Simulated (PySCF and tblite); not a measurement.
C4H11N, numbered as in [CH3:1][CH2:2][CH2:3][CH2:4][NH2:5].

Free energies: PBE0-D3(BJ)/def2-TZVP (IEF-PCM, chloroform) on PBE0-D3(BJ)/def2-SVP structures plus GFN2-xTB thermal terms, symmetry and mirror images included. Conformers within 3 kcal/mol (GFN2-xTB free energy) were kept, 8 at most. GIAO shieldings: wB97X-D/pcSseg-1 (IEF-PCM, chloroform). Shifts are against TMS (¹H), TMS (¹³C), NH3 (¹⁵N) at the same level. Programs: PySCF with density fitting and tblite.

Torsions listed: C1–C2–C3–C4, C2–C3–C4–N5, C3–C4–N5–H5. Of a mirror pair one member is shown.

| conformer | shape | weight % | dipole D |
| --- | --- | --- | --- |
| 1 | 180°, 177°, 65° | 22.3 | 1.57 |
| 2 | 179°, -61°, 63° | 18.2 | 1.57 |
| 3 | 180°, 180°, 58° | 14.9 | 1.62 |
| 4 | -177°, -63°, -172° | 13.7 | 1.56 |
| 5 | 176°, -62°, 175° | 8.6 | 1.59 |

Not shown: 3 more, 22.4 % in all.

(1) How do the computed shifts compare with measured ones?

Answers

(1) 
| nucleus | signal | leading conformer | average | measured | medium |
| --- | --- | --- | --- | --- | --- |
| ¹H | H1 | 1.01 | 0.97 | 0.92 | not stated per compound (mostly CDCl3 or CCl4) |
| ¹H | H2 | 1.08 | 1.16 | 1.35 | not stated per compound (mostly CDCl3 or CCl4) |
| ¹H | H3 | 1.18 | 1.14 | 1.43 | not stated per compound (mostly CDCl3 or CCl4) |
| ¹H | H4 | 2.57 | 2.55 | 2.69 | not stated per compound (mostly CDCl3 or CCl4) |

Measured values: Pretsch, Buehlmann, Badertscher, Structure Determination of Organic Compounds, 4th ed. (2009). Mean difference for ¹H: -0.14 ppm, scatter 0.12 ppm. The computed shifts are unscaled and lack vibrational corrections.


¹⁵N shifts are against a computed isolated NH3 molecule, about 20 ppm from the liquid.

Timing: the calculation behind this (16 atoms in its input) took 7.9 min of wall time on one thread of Arm Neoverse V1. The host was shared with other jobs.
